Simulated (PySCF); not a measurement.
# One shape, several levels: C3H8O2 (2-methoxyethanol)

We compute a comparison of 3 runs (PBE0/def2-SVP, TPSS/def2-SVP, r2SCAN/def2-SVP) of C3H8O2 (2-methoxyethanol). 

The results are computed with PySCF 2.14.0.

### Step 1. Starting point

C3H8O2 has 13 atoms, charge 0, and is taken as a singlet. SMILES: `COCCO`. The coordinates come from a PBE0-D4/def2-TZVP relaxation. This is a higher conformer, about 14 kJ/mol above the lowest found by a separate search.

Bond lengths: C1–O2 1.400 Å, O2–C3 1.400 Å, C3–C4 1.514 Å, C4–O5 1.410 Å, C1–H6 1.090 Å, C1–H7 1.099 Å, C1–H8 1.099 Å, C3–H9 1.104 Å, C3–H10 1.100 Å, C4–H11 1.097 Å, C4–H12 1.092 Å, O5–H13 0.960 Å. Some angles: C1–O2–C3 112.6°, O2–C3–C4 108.4°, C3–C4–O5 111.7°, O2–C1–H6 107.6°, O2–C1–H7 111.5°, O2–C1–H8 111.5°, O2–C3–H9 110.5°, O2–C3–H10 111.2°, C4–C3–H9 109.9°, C4–C3–H10 109.6°.

### Step 2. The energy at PBE0/def2-SVP (run 1)

Contents of input.py:

```python
# COCCO
from pyscf import gto, dft

system = gto.M(
    atom='''
C      2.834967     2.119517     1.834546
O      0.306703     1.602677     1.250999
C      0.045353    -0.394386    -0.464306
C     -2.739914    -0.763260    -1.006657
O     -3.152441    -2.739536    -2.744827
H      2.859534     3.687423     3.170582
H      3.765279     0.479235     2.705332
H      3.912300     2.658467     0.143241
H      0.852833    -2.147485     0.328434
H      1.055979     0.002646    -2.237814
H     -3.754130    -1.071853     0.775733
H     -3.504875     0.948076    -1.867616
H     -2.698151    -4.308387    -1.953410
''',
    max_memory=1860,
    verbose=4,
    spin=0,
    basis='def2-svp',
    unit='bohr',
)

mf = dft.RKS(system)
mf.xc = 'pbe0'
mf.conv_tol = 1e-10
mf.grids.level = 5
mf.kernel()
if not mf.converged:
    mf = mf.newton().run(mf.mo_coeff, mf.mo_occ)

e_tot = mf.e_tot
print('E(%s) = %.9f' % ('PBE0', e_tot))
```

Command:

```
$ OMP_NUM_THREADS=1 python input.py
```

Standard output:

```text
PySCF version 2.14.0

[... 82 lines left out ...]
converged SCF energy = -269.044516126267
E(PBE0) = -269.044516126
```

It took 32 s on 1 thread of Intel Xeon at 2.70GHz, shared host; peak memory 0.59 GiB.

### Step 3. The energy at TPSS/def2-SVP (run 2)

Contents of input.py:

```python
from pyscf import gto, dft

mol = gto.M(
    atom='''
C      1.500200     1.121600     0.970800
O      0.162300     0.848100     0.662000
C      0.024000    -0.208700    -0.245700
C     -1.449900    -0.403900    -0.532700
O     -1.668200    -1.449700    -1.452500
H      1.513200     1.951300     1.677800
H      1.992500     0.253600     1.431600
H      2.070300     1.406800     0.075800
H      0.451300    -1.136400     0.173800
H      0.558800     0.001400    -1.184200
H     -1.986600    -0.567200     0.410500
H     -1.854700     0.501700    -0.988300
H     -1.427800    -2.279900    -1.033700
''',
    verbose=4,
    max_memory=1860,
    basis='def2-svp',
    charge=0,
    spin=0,
)

mf = dft.RKS(mol)
mf.xc = 'tpss'
mf.conv_tol = 1e-10
mf.grids.level = 5
mf.kernel()
if not mf.converged:
    mf = mf.newton().run(mf.mo_coeff, mf.mo_occ)

e_final = mf.e_tot
print(f'total energy: {e_final:.8f} hartree')
```

Command:

```
$ OMP_NUM_THREADS=1 python input.py
```

Standard output:

```text
PySCF version 2.14.0

[... 84 lines left out ...]
converged SCF energy = -269.38648030131
total energy: -269.38648030 hartree
```

Run time: 61 s. Hardware: 1 thread of Intel Xeon at 2.70GHz, shared host; peak memory 0.65 GiB.

### Step 4. The energy at r2SCAN/def2-SVP (run 3)

Contents of calc.py:

```python
from pyscf import gto, dft

mol = gto.Mole()
mol.atom = '''
C        1.500200       1.121600       0.970800
O        0.162300       0.848100       0.662000
C        0.024000      -0.208700      -0.245700
C       -1.449900      -0.403900      -0.532700
O       -1.668200      -1.449700      -1.452500
H        1.513200       1.951300       1.677800
H        1.992500       0.253600       1.431600
H        2.070300       1.406800       0.075800
H        0.451300      -1.136400       0.173800
H        0.558800       0.001400      -1.184200
H       -1.986600      -0.567200       0.410500
H       -1.854700       0.501700      -0.988300
H       -1.427800      -2.279900      -1.033700
'''
mol.spin = 0
mol.basis = 'def2-svp'
mol.verbose = 4
mol.charge = 0
mol.max_memory = 1860
mol.build()

ks = dft.RKS(mol, xc='r2scan')
ks.grids.level = 5
ks.conv_tol = 1e-10
ks.kernel()
if not ks.converged:
    ks = ks.newton().run(ks.mo_coeff, ks.mo_occ)

energy = ks.e_tot
print(f'total energy: {energy:.8f} hartree')
```

Command:

```
$ OMP_NUM_THREADS=1 python calc.py
```

Standard output:

```text
PySCF version 2.14.0

[... 86 lines left out ...]
converged SCF energy = -269.191872877864
total energy: -269.19187288 hartree
```

Run time: 56 s. Hardware: 1 thread of Intel Xeon at 2.70GHz, shared host; peak memory 0.65 GiB.

### Step 5. All runs side by side

```csv
run,level,energy (Eh),dipole moment (D),HOMO energy (eV),LUMO energy (eV),wall time
1,PBE0/def2-SVP,-269.044516,2.06,-7.42,1.68,32 s
2,TPSS/def2-SVP,-269.386480,1.93,-5.87,1.01,61 s
3,r2SCAN/def2-SVP,-269.191873,2.00,-6.12,1.47,56 s
```

### Step 6. Outcome

| quantity | value |
| --- | --- |
| run 3: total energy | -269.19187 Eh |
| run 3: dipole moment | 2.00 D |
| run 3: HOMO energy | -6.12 eV |
| run 3: LUMO energy | 1.47 eV |
| run 3: HOMO–LUMO gap | 7.59 eV |

**Reading.** The dipole moment (its size) runs from 1.93 D (TPSS/def2-SVP) to 2.06 D (PBE0/def2-SVP). The HOMO–LUMO gap runs from 6.88 eV (TPSS/def2-SVP) to 9.09 eV (PBE0/def2-SVP). Totals of different functionals can't be ranked against each other. All runs together took 2.5 min, the longest 61 s.
